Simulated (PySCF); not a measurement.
Start geometry of ethylisocyanate, `CCN=C=O` from GFN2-xTB (Å):
```
atom  x, y, z in Å
C1    -1.0915   -0.4753    0.0647
C2    -0.2357    0.7797   -0.0696
N3     1.1429    0.4884   -0.2363
C4     2.0107   -0.2924   -0.0247
O5     2.9820   -0.9188    0.0770
H6    -2.1335   -0.1960    0.1981
H7    -1.0041   -1.0915   -0.8272
H8    -0.7712   -1.0618    0.9231
H9    -0.5432    1.3591   -0.9452
H10   -0.3473    1.4133    0.8177
```

What comes out of this run: PBE0-D3(BJ)/def2-SVP geometry optimisation, gas phase in PySCF 2.14.0?

```
atom  x, y, z in Å
C1    -1.160   -0.592    0.042
C2    -0.333    0.679   -0.053
N3     1.064    0.435   -0.196
C4     1.981   -0.303    0.014
O5     2.948   -0.950    0.166
H6    -2.228   -0.345    0.143
H7    -1.034   -1.210   -0.859
H8    -0.863   -1.191    0.916
H9    -0.663    1.283   -0.913
H10   -0.492    1.307    0.840
```

The energy falls by 5.2 kJ/mol over 7 energy and gradient evaluations, the largest force component goes from 0.0205 to 4.0e-04 Eh/bohr, and the atoms move by 0.026 Å rms after alignment. Among the bonds, C4=O5, C1–H6, C1–H7 and C1–H8 change most and about equally (+0.013 Å). Bonds longer at the end by more than 0.005 Å: 8 of 9; shorter: 1. Among the angles that change most is N3–C4–O5, from 169.5° to 174.3°. Rotational constants go from 16518, 2846, 2510 to 16319, 2794, 2466 MHz. The orientation of the end geometry is arbitrary; only internal coordinates are fixed.

The run used 95 basis functions and 43 SCF cycles in all.

Not checked by PBE0-D3(BJ)/def2-SVP frequencies. One conformer, not necessarily the lowest.

Time and hardware: the PBE0-D3(BJ)/def2-SVP geometry optimisation behind this (10 atoms in its input) needed 17 s (wall time) on one thread of Arm Neoverse V2, with a peak memory of 0.39 GiB. The host was shared with other jobs, which can slow a run.
